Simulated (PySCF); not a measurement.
## Structure elucidation problem

Molecular formula: C$_{3}$H$_{3}$ClF$_{2}$. Simulated spectra:

$^{1}$H NMR (500 MHz, computed): δ 3.42 (m, 1H), 1.74 (m, 1H), 1.37 (m, 1H).

$^{13}$C{$^{1}$H} NMR (computed): δ 116.4 (C), 40.9 (CH), 23.3 (CH2).

[PySCF 2.14: geometry from GFN2-xTB; σ from GIAO-PBE0/pcSseg-1; one conformer; gas phase; non-relativistic Hamiltonian]

δ = σ(ref) − σ, references computed at the same level: $^{1}$H, $^{13}$C vs TMS.

What is the structure?

## Answers


The formula gives 1 degree of unsaturation (1 ring in the answer). 3 carbon signals for 3 carbons: no two carbons are equivalent. Carbon types of the structure: 1 × C, 1 × CH, 1 × CH2, which accounts for all hydrogens. δC 116.4, 40.9, 23.3: three-membered-ring carbon. δH 3.42, 1.74, 1.37: hydrogen on a three-membered-ring carbon.

The compound is 1,1-difluoro-2-chlorocyclopropane (FC1(F)C[C@H]1Cl).

The shifts were computed for this structure.

Carbons that carry Cl, above all several Cl atoms, come out too deshielded, partly because spin–orbit coupling is missing. Splittings by $^{19}$F in the carbon and heteronuclear signals aren't shown, as no couplings were computed. Shifts are as computed. Against solution values, carbons near 30 ppm lie about +3 ppm off and those near 130 ppm about +5 ppm. Of 246 compounds with measured shifts, 49 miss one by over three times the rms of a fit or turn the order of signals round; such compounds aren't used in these exercises. No couplings were computed; multiplicities are counted from neighbouring protons, with m where these are inequivalent, close in shift, in a saturated or five-membered ring or joined by F or P, and br s for small geminal =CH2 splittings.

The PBE0/pcSseg-1 NMR shielding run behind this (9 atoms in its input) took 9.9 s of wall time on one thread (processor not recorded).
